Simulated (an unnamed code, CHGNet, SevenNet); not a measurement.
How the equilibrium lattice constant a of C (R-3m, No. 166; start mp-2516584; flat graphene layers in another stacking than graphite's usual one; a is the in-plane constant on hexagonal axes) moves with the method

No measured value is used here.

```json
[
 {"level (code)": "CHGNet-r²SCAN (CHGNet)", "value (Å)": "2.455"},
 {"level (code)": "SevenNet-0 (SevenNet)", "value (Å)": "2.468"},
 {"level (code)": "LDA (unnamed code)", "value (Å)": "2.445"},
 {"level (code)": "PBE (unnamed code)", "value (Å)": "2.467"},
 {"level (code)": "PBEsol (unnamed code)", "value (Å)": "2.459"},
 {"level (code)": "PBE-D3(BJ) (unnamed code)", "value (Å)": "2.465"},
 {"level (code)": "PBE-D4 (unnamed code)", "value (Å)": "2.460"}
]
```

CHGNet-r²SCAN, SevenNet-0, LDA, PBE, PBEsol, PBE-D3(BJ), PBE-D4: the relaxation could not lower the start's symmetry, so the cell can be a saddle point above a distorted one. The unnamed code's density-functional and Hartree–Fock values are scalar-relativistic unless marked +SOC, with PAW data made under PBE.

Machine-learned potentials (CHGNet-r²SCAN, SevenNet-0) are trained on DFT data, which may include these solids.

A start named mp-… is a Materials Project structure, which can be a computed phase never made.

The unnamed code is an electronic-structure program.
